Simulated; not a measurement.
Input file for the program: R-r2SCAN/def2-TZVPPD on NH3 (SMILES N). Files ending in .json are basis or fitting sets from the Basis Set Exchange.

Input:
```yaml
crystal:
  periodic: [false, false, false]
  atoms:
    - {symbol: N, position_ang: [-0.16830280, -0.11107871, 0.05894854]}
    - {symbol: H, position_ang: [-0.71802035, 0.65433337, -0.31429289]}
    - {symbol: H, position_ang: [0.74830942, -0.06501368, -0.37131819]}
    - {symbol: H, position_ang: [-0.60370280, -0.97437965, -0.24516429]}
basis:
  gaussian:
    orbitals: def2-TZVPPD.json
hamiltonian:
  xc: {name: r2SCAN}
scf: {lower_state_search: off}
```

It printed:

```
WARN dft: RAYON_NUM_THREADS=1 ignored (pool sized by the plan → 1); use --threads N
Functional definition: r2SCAN
these checks for a lower state are left out or cut short: stability, starts, cluster_reference, orbital_swaps, neighbouring_geometries, increment
integrals: 0.01 GiB planned
356 factors; their error is unknown
mean field: 0.16 GiB planned
mean field evaluation 1: about -1531.9978 eV, gradient 6.1e1 eV
mean field evaluation 2: about -1519.5142 eV, gradient 9.1e1 eV
mean field evaluation 4: about -1538.8032 eV, gradient 9.3e-1 eV
mean field evaluation 8: about -1538.7986 eV, gradient 3.0e-2 eV
mean field -1538.79857069 eV, -56.5498044376 hartree, gradient 8.1e-7 eV, S^2 0.000000; 0 other end points of the search recorded, 0 dependent functions left out
reference -1538.79857866 eV, -56.5498047305 hartree; 5, 5 occupied and 83, 83 virtual orbitals, 356 factors
Total energy: -1538.79857866 eV, -56.5498047305 hartree
Checks for a lower state left out: stability, starts, cluster_reference, orbital_swaps, neighbouring_geometries, increment
```

Self-consistency was reached.

Cost: roughly 0.7 core-seconds.
